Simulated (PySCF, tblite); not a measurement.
# C4H5NS: protonation, NMR shifts, part 3 of 4

tblite 0.8.0 and PySCF 2.14.0. Atoms count from 0.

## (20) Single point (C4H6NS+, CC1=[S+]CC=N1): wB97X-D3(BJ)/def2-TZVP

Geometry: PBE0-D3(BJ)/def2-SVP.

The job: settings as JSON, then the geometry in Å.

```
{"job": {"kind": "sp", "xc": "wB97X", "basis": "def2-TZVP", "d3": "d3bj", "grid": 2}, "charge": 1, "multiplicity": 1}
C      1.969215     0.003720     0.056296
C      0.509873     0.115596     0.035968
N     -0.277404    -0.990087     0.167757
C     -1.531902    -0.685459     0.122201
C     -1.884038     0.741445    -0.055773
S     -0.302839     1.590061    -0.151536
H      2.264057    -0.498738     0.994800
H      2.485940     0.964471    -0.045914
H      2.272375    -0.686301    -0.751748
H     -2.300513    -1.463792     0.212760
H     -2.477816     0.913436    -0.974270
H     -2.487982     1.129939     0.786914
```

The log of the run:

```text
coarse grid: 10752 points
cycle   1  E = -608.8113234856  dE =  1.549e+00  |g| = 5.683e-01  |ddm| = 2.655e+00
cycle   2  E = -608.8417825053  dE = -3.046e-02  |g| = 5.451e-01  |ddm| = 7.615e-01
cycle   3  E = -608.9040096539  dE = -6.223e-02  |g| = 5.201e-02  |ddm| = 3.194e-01
cycle   4  E = -608.9047090048  dE = -6.994e-04  |g| = 2.430e-02  |ddm| = 9.615e-02
cycle   5  E = -608.9048527054  dE = -1.437e-04  |g| = 5.600e-03  |ddm| = 3.363e-02
cycle   6  E = -608.9048659139  dE = -1.321e-05  |g| = 2.518e-03  |ddm| = 1.100e-02
cycle   7  E = -608.9048685387  dE = -2.625e-06  |g| = 8.153e-04  |ddm| = 4.474e-03
final grid: 99808 points
cycle   8  E = -608.8920875663  dE = -4.427e-05  |g| = 3.507e-03  |ddm| = 4.095e-02
cycle   9  E = -608.8920884893  dE = -9.230e-07  |g| = 3.085e-03  |ddm| = 5.184e-03
cycle  10  E = -608.8920905775  dE = -2.088e-06  |g| = 3.635e-04  |ddm| = 2.275e-03
cycle  11  E = -608.8920906067  dE = -2.924e-08  |g| = 2.725e-04  |ddm| = 4.746e-04
cycle  12  E = -608.8920906247  dE = -1.801e-08  |g| = 4.704e-05  |ddm| = 1.801e-04
cycle  13  E = -608.8920906257  dE = -9.663e-10  |g| = 2.095e-05  |ddm| = 5.954e-05
converged SCF energy = -608.8920906257
```

It took 13 s on 1 thread of Arm Neoverse V1, shared host; peak memory 0.76 GiB.

## (21) Single point (C₄H₆NS+, CC1=[S+]CC=N1): wB97X-D3(BJ)/def2-TZVP in dichloromethane

Geometry: PBE0-D3(BJ)/def2-SVP.

Settings changed since step 20:

```diff
@@ -1,2 +1,2 @@
-{"job": {"kind": "sp", "xc": "wB97X", "basis": "def2-TZVP", "d3": "d3bj", "grid": 2}, "charge": 1, "multiplicity": 1}
+{"job": {"kind": "sp", "xc": "wB97X", "basis": "def2-TZVP", "d3": "d3bj", "grid": 2, "solvent": "dichloromethane"}, "charge": 1, "multiplicity": 1}
 C      1.969215     0.003720     0.056296
```

The log of the run:

```text
final grid: 99808 points
cycle   1  E = -608.9746547647  dE = -7.174e-04  |g| = 2.257e-02  |ddm| = 1.787e-01
cycle   2  E = -608.9747013094  dE = -4.654e-05  |g| = 2.176e-02  |ddm| = 5.457e-02
cycle   3  E = -608.9747987532  dE = -9.744e-05  |g| = 2.806e-03  |ddm| = 1.359e-02
cycle   4  E = -608.9748025850  dE = -3.832e-06  |g| = 1.245e-03  |ddm| = 1.138e-02
cycle   5  E = -608.9748032138  dE = -6.287e-07  |g| = 3.624e-04  |ddm| = 3.343e-03
cycle   6  E = -608.9748032665  dE = -5.270e-08  |g| = 1.230e-04  |ddm| = 7.216e-04
cycle   7  E = -608.9748032743  dE = -7.826e-09  |g| = 4.560e-05  |ddm| = 2.578e-04
converged SCF energy = -608.9748032743
```

It took 11 s on 1 thread of Arm Neoverse V1, shared host; peak memory 0.81 GiB.

## (22) Single point (C₄H₆NS+, CC1=[S+]CC=N1): wB97X-D3(BJ)/def2-TZVP in toluene

Geometry: PBE0-D3(BJ)/def2-SVP.

Settings changed since step 21:

```diff
@@ -1,2 +1,2 @@
-{"job": {"kind": "sp", "xc": "wB97X", "basis": "def2-TZVP", "d3": "d3bj", "grid": 2, "solvent": "dichloromethane"}, "charge": 1, "multiplicity": 1}
+{"job": {"kind": "sp", "xc": "wB97X", "basis": "def2-TZVP", "d3": "d3bj", "grid": 2, "solvent": "toluene"}, "charge": 1, "multiplicity": 1}
 C      1.969215     0.003720     0.056296
```

The log of the run:

```text
final grid: 99808 points
cycle   1  E = -608.9454068551  dE = -2.208e-04  |g| = 1.333e-02  |ddm| = 1.057e-01
cycle   2  E = -608.9454136047  dE = -6.750e-06  |g| = 1.372e-02  |ddm| = 2.853e-02
cycle   3  E = -608.9454522459  dE = -3.864e-05  |g| = 1.373e-03  |ddm| = 8.038e-03
cycle   4  E = -608.9454529619  dE = -7.160e-07  |g| = 6.705e-04  |ddm| = 4.693e-03
cycle   5  E = -608.9454531305  dE = -1.686e-07  |g| = 2.046e-04  |ddm| = 1.710e-03
cycle   6  E = -608.9454531472  dE = -1.676e-08  |g| = 7.287e-05  |ddm| = 4.030e-04
cycle   7  E = -608.9454531498  dE = -2.575e-09  |g| = 2.523e-05  |ddm| = 1.275e-04
converged SCF energy = -608.9454531498
```

Run time: 11 s. Hardware: 1 thread of Arm Neoverse V1, shared host; peak memory 0.81 GiB.

## (23) Geometry optimisation with GFN2-xTB

This step treats C₄H₆NS+, `Cc1ncc[sH+]1`.

The job: settings as JSON, then the geometry in Å.

```
{"job": {"kind": "relax", "xc": "GFN2-xTB", "basis": "xTB"}, "charge": 1, "multiplicity": 1}
C      1.970500     0.002700     0.120900
C      0.457800     0.031200    -0.004000
N     -0.292800    -0.942700     0.427200
C     -1.626800    -0.631300     0.173000
C     -1.875200     0.555100    -0.390900
S     -0.396300     1.370400    -0.697000
H      2.254200    -0.923800     0.599000
H      2.337200     0.862300     0.731700
H      2.441100     0.059300    -0.865100
H     -2.404200    -1.365300     0.489100
H     -2.835700     0.994600    -0.685300
H     -0.097000     2.496200    -1.421500
```

The log of the run:

```text
step      E/eV     max force
  0    -469.09957    4.606
  1    -469.50013    2.016
  2    -469.61880    1.056
  3    -469.67592    0.878
  4    -469.79532    1.287
  5    -469.91654    1.409
  6    -470.01524    1.034
  7    -470.15008    0.908
  8    -470.21669    0.819
  9    -470.31897    0.791
 10    -470.37085    0.699
 11    -470.39708    0.378
 12    -470.41703    0.389
 13    -470.43956    0.449
 14    -470.45131    0.444
 15    -470.45951    0.242
 16    -470.46685    0.234
 17    -470.47674    0.318
 18    -470.48491    0.332
 19    -470.49153    0.233
 20    -470.49501    0.142
 21    -470.49883    0.162
 22    -470.50357    0.225
 23    -470.50832    0.202
 24    -470.51290    0.218
 25    -470.51875    0.259
 26    -470.52735    0.332
 27    -470.53867    0.382
 28    -470.55147    0.305
 29    -470.56341    0.273
 30    -470.57528    0.343
 31    -470.59040    0.400
 32    -470.60436    0.349
 33    -470.61004    0.339
 34    -470.61244    0.231
 35    -470.61596    0.116
 36    -470.61783    0.118
 37    -470.62212    0.122
 38    -470.62496    0.136
 39    -470.62753    0.156
 40    -470.62963    0.147
 41    -470.63324    0.164
 42    -470.63643    0.174
 43    -470.63862    0.161
 44    -470.64004    0.135
 45    -470.64146    0.098
 46    -470.64251    0.066
 47    -470.64304    0.051
 48    -470.64326    0.046
 49    -470.64342    0.036
 50    -470.64357    0.031
 51    -470.64371    0.038
 52    -470.64383    0.037
 53    -470.64395    0.031
 54    -470.64406    0.031
 55    -470.64417    0.030
 56    -470.64427    0.032
 57    -470.64438    0.033
 58    -470.64450    0.041
 59    -470.64462    0.036
 60    -470.64472    0.026
 61    -470.64477    0.015
 62    -470.64480    0.013
 63    -470.64482    0.018
 64    -470.64484    0.023
 65    -470.64487    0.021
 66    -470.64491    0.013
 67    -470.64494    0.017
 68    -470.64497    0.022
 69    -470.64504    0.033
 70    -470.64516    0.049
 71    -470.64536    0.060
 72    -470.64561    0.055
 73    -470.64583    0.041
 74    -470.64602    0.046
 75    -470.64625    0.050
 76    -470.64665    0.068
 77    -470.64715    0.068
 78    -470.64757    0.061
 79    -470.64725    0.133
 80    -470.64797    0.040
 81    -470.64808    0.038
 82    -470.64845    0.056
 83    -470.64856    0.011
 84    -470.64860    0.010
```

Step by step: (not every step is listed)

```
step  energy from step 0 (eV)  largest force (eV/Å)
   0                   0.0000                4.6064
   1                  -0.4006                2.0164
   2                  -0.5192                1.0557
   3                  -0.5763                0.8783
   4                  -0.6957                1.2873
   5                  -0.8170                1.4085
   6                  -0.9157                1.0342
   7                  -1.0505                0.9084
   8                  -1.1171                0.8193
  15                  -1.3599                0.2424
  22                  -1.4040                0.2246
  29                  -1.4638                0.2733
  36                  -1.5183                0.1180
  43                  -1.5390                0.1610
  50                  -1.5440                0.0311
  57                  -1.5448                0.0332
  64                  -1.5453                0.0234
  71                  -1.5458                0.0596
  78                  -1.5480                0.0607
  79                  -1.5477                0.1334
  80                  -1.5484                0.0401
  81                  -1.5485                0.0379
  82                  -1.5489                0.0557
  83                  -1.5490                0.0110
  84                  -1.5490                0.0099
```

Close pairs (by a distance rule), those that changed most:

```
  bond  before (Å)  after (Å)  change (Å)
 C1–S5       1.733      2.023      +0.290
 C0–C1       1.518      1.443      -0.075
 C1–N2       1.303      1.230      -0.073
 C4–S5       1.716      1.781      +0.065
 C3–H9       1.115      1.078      -0.037
 C0–H7       1.116      1.092      -0.024
C4–H10       1.097      1.073      -0.024
 N2–C3       1.393      1.371      -0.022
```

The next job starts from the end point, and lists it.

## (24) Harmonic vibrations with GFN2-xTB

The job: settings as JSON, then the geometry in Å.

```
{"job": {"kind": "ir", "xc": "GFN2-xTB", "basis": "xTB"}, "charge": 1, "multiplicity": 1}
C      1.985889     0.014276     0.154543
C      0.546282    -0.015455     0.059530
N     -0.317404    -0.871911     0.239621
C     -1.637634    -0.534128     0.085195
C     -1.889920     0.728776    -0.282361
S     -0.405945     1.704652    -0.418211
H      2.353565    -0.984470     0.389160
H      2.298301     0.703280     0.942251
H      2.443427     0.357176    -0.773872
H     -2.376069    -1.299918     0.256848
H     -2.844686     1.194251    -0.432152
H     -0.223222     1.512148    -1.743450
```

The log of the run:

```text
mode    cm-1     km/mol
  1      92.3      1.86
  2     204.1      4.31
  3     255.0     24.28
  4     350.7     45.08
  5     384.0     29.48
  6     454.4     42.20
  7     507.9      6.06
  8     585.9     13.86
  9     676.9     17.80
 10     727.4      7.43
 11     802.9     25.29
 12     812.2      7.24
 13     865.0     13.04
 14     949.3     53.35
 15     985.1     16.87
 16    1034.5     61.03
 17    1037.5    161.81
 18    1150.3     27.71
 19    1239.7      7.62
 20    1364.7    105.99
 21    1380.5     44.47
 22    1390.9     17.46
 23    1527.1      8.34
 24    1822.0    241.37
 25    2281.5     42.24
 26    2988.1     10.39
 27    3013.7     14.33
 28    3028.8     19.89
 29    3114.5     29.23
 30    3158.7     36.64
ZPE 228.402  H(298)-E 248.206  G(298)-E 149.165 kJ/mol  S 332.19 J/(mol K)
```

The strongest bands and the atoms that carry them (share of the mass-weighted mode):

```
cm⁻¹  km/mol                                atoms
 351    45.1            C1 50 %, S5 12 %, N2 10 %
 949    53.4   C0 22 %, N2 22 %, H7 14 %, H8 12 %
1034    61.0                    H10 60 %, N2 11 %
1038   161.8  H6 25 %, H9 18 %, H10 17 %, C1 17 %
1365   106.0   H7 37 %, H8 30 %, C0 19 %, H6 14 %
1380    44.5            H6 47 %, H7 29 %, H8 18 %
1822   241.4                     C1 61 %, N2 36 %
2282    42.2                             H11 97 %
```

## (25) Relaxing the molecule at PBE0-D3(BJ)/def2-SVP

This step treats C4H6NS+, `Cc1ncc[sH+]1`.

Settings changed since step 24:

```diff
@@ -1,2 +1,2 @@
-{"job": {"kind": "ir", "xc": "GFN2-xTB", "basis": "xTB"}, "charge": 1, "multiplicity": 1}
+{"job": {"xc": "PBE0", "basis": "def2-SVP", "d3": "d3bj", "grid": 1, "kind": "geom"}, "charge": 1, "multiplicity": 1}
 C      1.985889     0.014276     0.154543
```

The log of the run:

```text
step   0  E = -607.99545204  max force = 0.014512
step   1  E = -607.99806995  max force = 0.002953
step   2  E = -607.99818526  max force = 0.001037
step   3  E = -607.99819443  max force = 0.000146
optimisation converged
```

It took 19 s on 1 thread of Arm Neoverse V1, shared host; peak memory 0.53 GiB.

The steps of the relaxation:

```
step  energy from step 0 (eV)  largest force component (eV/Å)
   0                   0.0000                          0.7462
   1                  -0.0712                          0.1518
   2                  -0.0744                          0.0533
   3                  -0.0746                          0.0075
```

Close pairs (by a distance rule), those that changed most:

```
  bond  before (Å)  after (Å)  change (Å)
 C1–S5       2.023      1.957      -0.067
 C0–C1       1.443      1.469      +0.026
 C4–S5       1.781      1.759      -0.022
 C1–N2       1.230      1.249      +0.019
 N2–C3       1.371      1.390      +0.019
C4–H10       1.073      1.091      +0.018
 C3–H9       1.078      1.092      +0.015
S5–H11       1.352      1.365      +0.013
```

The final coordinates are the input of the step that follows.

```
                         at the end point                value
  point group (found at 0.08 Å tolerance)                   C1
rotational constants (GHz, main isotopes)  4.900, 3.065, 1.933
```

## (26) Harmonic vibrations (C₄H₆NS+, Cc1ncc[sH+]1): PBE0-D3(BJ)/def2-SVP

The job: settings as JSON, then the geometry in Å.

```
{"job": {"xc": "PBE0", "basis": "def2-SVP", "d3": "d3bj", "grid": 2, "kind": "hessian"}, "charge": 1, "multiplicity": 1}
C      2.000668     0.026477     0.130170
C      0.534428    -0.010248     0.056024
N     -0.315854    -0.900747     0.265967
C     -1.650256    -0.546574     0.103929
C     -1.908260     0.715086    -0.297041
S     -0.416020     1.641738    -0.386832
H      2.352205    -0.993187     0.340078
H      2.329148     0.698942     0.939113
H      2.447468     0.379902    -0.811952
H     -2.422894    -1.292614     0.303370
H     -2.873971     1.196177    -0.457666
H     -0.156677     1.580416    -1.725177
```

The log of the run:

```text
coarse grid: 10752 points
cycle   1  E = -607.8803568034  dE =  1.202e+00  |g| = 4.449e-01  |ddm| = 3.759e+00
cycle   2  E = -607.7472433195  dE =  1.331e-01  |g| = 8.843e-01  |ddm| = 1.495e+00
cycle   3  E = -607.9298856961  dE = -1.826e-01  |g| = 1.470e-01  |ddm| = 9.963e-01
cycle   4  E = -607.9347084802  dE = -4.823e-03  |g| = 4.255e-02  |ddm| = 1.738e-01
cycle   5  E = -607.9350373008  dE = -3.288e-04  |g| = 2.213e-02  |ddm| = 6.014e-02
cycle   6  E = -607.9351736586  dE = -1.364e-04  |g| = 4.276e-03  |ddm| = 2.657e-02
cycle   7  E = -607.9351787620  dE = -5.103e-06  |g| = 9.179e-04  |ddm| = 5.469e-03
final grid: 99808 points
cycle   8  E = -607.9982077346  dE = -1.234e-05  |g| = 8.622e-03  |ddm| = 2.822e-02
cycle   9  E = -607.9981823243  dE =  2.541e-05  |g| = 1.257e-02  |ddm| = 2.528e-02
cycle  10  E = -607.9982271243  dE = -4.480e-05  |g| = 2.739e-03  |ddm| = 1.755e-02
cycle  11  E = -607.9982290313  dE = -1.907e-06  |g| = 2.788e-04  |ddm| = 2.706e-03
cycle  12  E = -607.9982290491  dE = -1.780e-08  |g| = 1.141e-04  |ddm| = 4.206e-04
cycle  13  E = -607.9982290519  dE = -2.791e-09  |g| = 5.249e-05  |ddm| = 1.485e-04
cycle  14  E = -607.9982290525  dE = -6.683e-10  |g| = 1.447e-05  |ddm| = 6.514e-05
cycle  15  E = -607.9982290526  dE = -5.707e-11  |g| = 3.337e-06  |ddm| = 1.753e-05
converged SCF energy = -607.9982290526

mode    cm-1
  1     113.9
  2     218.4
  3     274.5
  4     366.5
  5     397.1
  6     481.3
  7     549.1
  8     658.0
  9     697.3
 10     739.9
 11     852.5
 12     871.5
 13     949.4
 14     970.7
 15    1024.1
 16    1058.5
 17    1087.1
 18    1224.1
 19    1308.3
 20    1381.7
 21    1419.1
 22    1421.6
 23    1604.7
 24    1819.0
 25    2609.8
 26    3063.4
 27    3159.4
 28    3196.3
 29    3253.9
 30    3282.8
ZPE 239.577  H(298)-E 258.608  G(298)-E 160.958 kJ/mol  S 327.52 J/(mol K)
```

It took 3.4 min on 1 thread of Arm Neoverse V1, shared host; peak memory 1.7 GiB.

Zero-point energy 239.58 kJ/mol (xTB gave 228.40).

## (27) Single point (C₄H₆NS+, Cc1ncc[sH+]1): wB97X-D3(BJ)/def2-TZVP

Geometry: PBE0-D3(BJ)/def2-SVP.

Settings changed since step 26:

```diff
@@ -1,2 +1,2 @@
-{"job": {"xc": "PBE0", "basis": "def2-SVP", "d3": "d3bj", "grid": 2, "kind": "hessian"}, "charge": 1, "multiplicity": 1}
+{"job": {"kind": "sp", "xc": "wB97X", "basis": "def2-TZVP", "d3": "d3bj", "grid": 2}, "charge": 1, "multiplicity": 1}
 C      2.000668     0.026477     0.130170
```

The log of the run:

```text
coarse grid: 10752 points
cycle   1  E = -608.7793726055  dE =  1.515e+00  |g| = 5.352e-01  |ddm| = 2.690e+00
cycle   2  E = -608.7927495247  dE = -1.338e-02  |g| = 5.868e-01  |ddm| = 8.024e-01
cycle   3  E = -608.8617487235  dE = -6.900e-02  |g| = 1.003e-01  |ddm| = 3.537e-01
cycle   4  E = -608.8639652242  dE = -2.217e-03  |g| = 3.667e-02  |ddm| = 9.554e-02
cycle   5  E = -608.8643561485  dE = -3.909e-04  |g| = 1.039e-02  |ddm| = 5.000e-02
cycle   6  E = -608.8643993583  dE = -4.321e-05  |g| = 4.454e-03  |ddm| = 1.403e-02
cycle   7  E = -608.8644109187  dE = -1.156e-05  |g| = 1.779e-03  |ddm| = 8.213e-03
cycle   8  E = -608.8644129789  dE = -2.060e-06  |g| = 6.173e-04  |ddm| = 3.558e-03
final grid: 99808 points
cycle   9  E = -608.8519399831  dE = -4.001e-05  |g| = 2.988e-03  |ddm| = 3.976e-02
cycle  10  E = -608.8519412116  dE = -1.228e-06  |g| = 2.187e-03  |ddm| = 4.600e-03
cycle  11  E = -608.8519422188  dE = -1.007e-06  |g| = 2.710e-04  |ddm| = 1.846e-03
cycle  12  E = -608.8519422446  dE = -2.580e-08  |g| = 2.492e-04  |ddm| = 5.420e-04
cycle  13  E = -608.8519422598  dE = -1.518e-08  |g| = 4.672e-05  |ddm| = 1.666e-04
cycle  14  E = -608.8519422617  dE = -1.858e-09  |g| = 2.331e-05  |ddm| = 1.174e-04
converged SCF energy = -608.8519422617
```

Wall time 13 s (1 thread of Arm Neoverse V1, shared host); peak memory 0.77 GiB.

## (28) Single point (C₄H₆NS+, Cc1ncc[sH+]1): wB97X-D3(BJ)/def2-TZVP in dichloromethane

Geometry: PBE0-D3(BJ)/def2-SVP.

Settings changed since step 27:

```diff
@@ -1,2 +1,2 @@
-{"job": {"kind": "sp", "xc": "wB97X", "basis": "def2-TZVP", "d3": "d3bj", "grid": 2}, "charge": 1, "multiplicity": 1}
+{"job": {"kind": "sp", "xc": "wB97X", "basis": "def2-TZVP", "d3": "d3bj", "grid": 2, "solvent": "dichloromethane"}, "charge": 1, "multiplicity": 1}
 C      2.000668     0.026477     0.130170
```

The log of the run:

```text
final grid: 99808 points
cycle   1  E = -608.9362584823  dE = -1.207e-03  |g| = 3.481e-02  |ddm| = 2.129e-01
cycle   2  E = -608.9362798637  dE = -2.138e-05  |g| = 3.793e-02  |ddm| = 7.300e-02
cycle   3  E = -608.9365838869  dE = -3.040e-04  |g| = 4.084e-03  |ddm| = 2.183e-02
cycle   4  E = -608.9365922206  dE = -8.334e-06  |g| = 1.771e-03  |ddm| = 1.455e-02
cycle   5  E = -608.9365936495  dE = -1.429e-06  |g| = 4.969e-04  |ddm| = 6.107e-03
cycle   6  E = -608.9365937690  dE = -1.195e-07  |g| = 1.963e-04  |ddm| = 1.359e-03
cycle   7  E = -608.9365937886  dE = -1.963e-08  |g| = 7.276e-05  |ddm| = 4.894e-04
cycle   8  E = -608.9365937922  dE = -3.542e-09  |g| = 2.129e-05  |ddm| = 1.958e-04
converged SCF energy = -608.9365937922
```

It took 12 s on 1 thread of Arm Neoverse V1, shared host; peak memory 0.81 GiB.

## (29) Single point (C4H6NS+, Cc1ncc[sH+]1): wB97X-D3(BJ)/def2-TZVP in toluene

Geometry: PBE0-D3(BJ)/def2-SVP.

Settings changed since step 28:

```diff
@@ -1,2 +1,2 @@
-{"job": {"kind": "sp", "xc": "wB97X", "basis": "def2-TZVP", "d3": "d3bj", "grid": 2, "solvent": "dichloromethane"}, "charge": 1, "multiplicity": 1}
+{"job": {"kind": "sp", "xc": "wB97X", "basis": "def2-TZVP", "d3": "d3bj", "grid": 2, "solvent": "toluene"}, "charge": 1, "multiplicity": 1}
 C      2.000668     0.026477     0.130170
```

The log of the run:

```text
final grid: 99808 points
cycle   1  E = -608.9060737003  dE = -3.425e-04  |g| = 2.120e-02  |ddm| = 1.267e-01
cycle   2  E = -608.9060537180  dE =  1.998e-05  |g| = 2.489e-02  |ddm| = 3.904e-02
cycle   3  E = -608.9061854214  dE = -1.317e-04  |g| = 1.988e-03  |ddm| = 1.396e-02
cycle   4  E = -608.9061869478  dE = -1.526e-06  |g| = 8.578e-04  |ddm| = 5.714e-03
cycle   5  E = -608.9061872679  dE = -3.201e-07  |g| = 2.858e-04  |ddm| = 2.843e-03
cycle   6  E = -608.9061873038  dE = -3.594e-08  |g| = 1.084e-04  |ddm| = 7.248e-04
cycle   7  E = -608.9061873095  dE = -5.670e-09  |g| = 3.804e-05  |ddm| = 2.288e-04
converged SCF energy = -608.9061873095
```

Wall time 11 s (1 thread of Arm Neoverse V1, shared host); peak memory 0.81 GiB.

(Continued in part 4 of 4.)
